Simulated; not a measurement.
A first try at a ladder of basis sets of CH4OSi, SMILES CO[SiH], using the Python package of the program (0.2.0).

The script reads `ch4osi.xyz`:
```text
7

C    -0.50860    0.36500   -0.37650
O    -0.56710   -0.78220    0.38660
Si    0.77110   -1.18110    1.23300
H    -1.46430    0.52300   -0.86560
H     0.19940    0.35400   -1.19940
H    -0.39120    1.30860    0.23810
H     2.02180   -0.65540    0.53810
```

The script, `ch4osi.py`:
```python
"""Basis-set convergence for CH4OSi."""

import dft

XC = "PBE0"

geometry = dft.Crystal.molecule_from_extxyz("ch4osi.xyz")

job = geometry.calculation().functional(XC)

energies = {}
for basis in ["STO-3G", "6-31G", "6-31G*", "def2-SVP", "def2-SVPD", "def2-TZVP", "def2-TZVPP"]:
    r = job.basis(gaussian=basis).run(nproc=4, threads=1).report
    size = r["n_frozen"] + r["n_occupied"][0] + r["n_virtual"][0]
    energies[basis] = (r["reference_energy_ev"] / 27.211386246, r["free_energy_ev"] / 27.211386246)
    print(f"{basis:14s} {size:4d} orbitals  reference {energies[basis][0]:14.6f} Ha  total {energies[basis][1]:14.6f} Ha")

last = energies["def2-TZVPP"][1]
for basis, (_, total) in energies.items():
    print(f"{basis:14s} lies {27.211386 * (total - last):9.4f} eV above def2-TZVPP")
```

Output of `python ch4osi.py`:
```text
Traceback (most recent call last):
  File "ch4osi.py", line 13, in <module>
    r = job.basis(gaussian=basis).run(nproc=4, threads=1).report
        ~~~~~~~~~~~~~~~~~~~~~~~~~~~~~^^^^^^^^^^^^^^^^^^^^
TypeError: Calculation.run() got an unexpected keyword argument 'nproc'
```

What is wrong, and how is it mended?

The fault: run() has no such keyword. Mended:

```diff
--- before
+++ after
@@ -12,3 +12,3 @@
 for basis in ["STO-3G", "6-31G", "6-31G*", "def2-SVP", "def2-SVPD", "def2-TZVP", "def2-TZVPP"]:
-    r = job.basis(gaussian=basis).run(nproc=4, threads=1).report
+    r = job.basis(gaussian=basis).run(threads=1).report
     size = r["n_frozen"] + r["n_occupied"][0] + r["n_virtual"][0]
```

With that change:

```console
$ python ch4osi.py
STO-3G           23 orbitals  reference    -400.040822 Ha  total    -400.040822 Ha
6-31G            39 orbitals  reference    -404.830070 Ha  total    -404.830070 Ha
6-31G*           57 orbitals  reference    -404.905155 Ha  total    -404.905155 Ha
def2-SVP         66 orbitals  reference    -404.744016 Ha  total    -404.744016 Ha
def2-SVPD        99 orbitals  reference    -404.754867 Ha  total    -404.754867 Ha
def2-TZVP       123 orbitals  reference    -404.984611 Ha  total    -404.984611 Ha
def2-TZVPP      160 orbitals  reference    -404.985912 Ha  total    -404.985912 Ha
STO-3G         lies  134.5628 eV above def2-TZVPP
6-31G          lies    4.2407 eV above def2-TZVPP
6-31G*         lies    2.1975 eV above def2-TZVPP
def2-SVP       lies    6.5823 eV above def2-TZVPP
def2-SVPD      lies    6.2870 eV above def2-TZVPP
def2-TZVP      lies    0.0354 eV above def2-TZVPP
def2-TZVPP     lies    0.0000 eV above def2-TZVPP
```

What to keep in mind:
- The drop along the ladder measures the basis error, and is no property of the molecule.
- The geometry is a force-field or estimated start, not a minimum of this method, and the last set is no limit. Much of the fall in a total is atomic energy, which cancels in bond and reaction energies.
- Totals across families of basis sets mostly measure their core functions.
- It ran for 19 s on 1 thread of Arm Neoverse N1, on a shared host, peak memory 0.31 GiB.
